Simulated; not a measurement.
H₂Si–B⁺, singlet: the ladder up to RCCSDTQ

Geometry: that of the H2Si–B, doublet, kept fixed.

```yaml
atoms:
  - { symbol: Si, position_ang: [-0.0850, 0.0000, 0.4943] }
  - { symbol: B, position_ang: [0.0885, 0.0000, -1.4519] }
  - { symbol: H, position_ang: [0.7098, -1.2068, 0.8997] }
  - { symbol: H, position_ang: [0.7098, 1.2068, 0.8997] }
```

Basis cc-pVDZ. Only valence electrons are correlated (noble-gas cores frozen), which leaves 8 electrons in 36 orbitals. Prefix R: restricted or restricted open-shell reference; prefix U: unrestricted. Active spaces: valence = (8e, 10o) chosen from the atoms' valence shells.

Full CI isn't at hand for all of this; RCCSDTQ serves as the reference, and is uncertain by about the last step of the cluster series. The frozen core follows each run's orbitals, which can shift R against U totals by a few meV.

Unrestricted rows (U) aren't spin-pure: their determinants' ⟨S²⟩ exceeds S(S+1) by up to 0.94, so they mix in states of higher spin.

```
UHF ⟨S²⟩                          : 0.945
T1 diagnostic (RCCSD)             : 0.0447
largest doubles amplitude (RCCSD) : 0.271
```

```tsv
level	E − E(RHF) (eV)
UHF	-1.2856
RMP2	-3.9103
UMP2	-4.2817
RCCSD	-5.2839
UCCSD	-5.3580
RCCSD(T)	-5.5453
UCCSD(T)	-5.4986
```

**Question.** Estimate how far RCCSDTQ in cc-pVDZ lies from RCCSD(T). The table doesn't fix it; the size of (T) and the diagnostics are the guide.

**Answer.** RCCSDTQ in cc-pVDZ lies 6.5 kJ/mol below RCCSD(T), which is 26 % of the (T) step (-25.2 kJ/mol). T1 is raised, a doubles amplitude is large, RHF is unstable towards spin polarisation, and the rest is a large part of (T). The miss exceeds 1 kcal/mol.

The other levels:

| level | E − E(RCCSDTQ) (kJ/mol) | share of correlation (%) | wall time |
| --- | --- | --- | --- |
| CISD | 80.7 | 85.10 | 0.58 s |
| BCCD(T) | 7.2 | 98.68 | 1.5 s |
| RCCSDT | 2.2 | 99.59 | – |
| UCCSDT | 2.7 | 99.50 | – |
| RCCSDT(Q) | -0.1 | 100.01 | 4.4 s |
| UCCSDT(Q) | 0.4 | 99.93 | 21 s |
| UCCSDTQ | 0.1 | 99.98 | 91 s (H100) |
| CASSCF (valence space) | 216.6 | 60.00 | – |
| NEVPT2 (valence space) | 60.3 | 88.87 | 3.9 s |
| MRCISD (valence space) | 10.7 | 98.03 | – |
| MRCISD+Q (valence space) | 1.0 | 99.82 | 9.5 s (H100) |

The correlation energy at RCCSDTQ, counted from RHF, is -5.612 eV. That run took 17 s on 2 threads of AMD EPYC 7R13 with a shared H100 80 GB, shared host.

Times hold each run's SCF and search for its determinant on a shared host, so for small cases they say little of a method's own cost; rows without a card ran on 1 thread of AMD EPYC 7R13.

Natural occupations of CASSCF (valence space) about the gap: 1.978 1.961 1.941 1.675 0.292 0.048 0.047 0.023 0.022 0.014; effectively unpaired electrons, Σ n²(2−n)², 0.59.
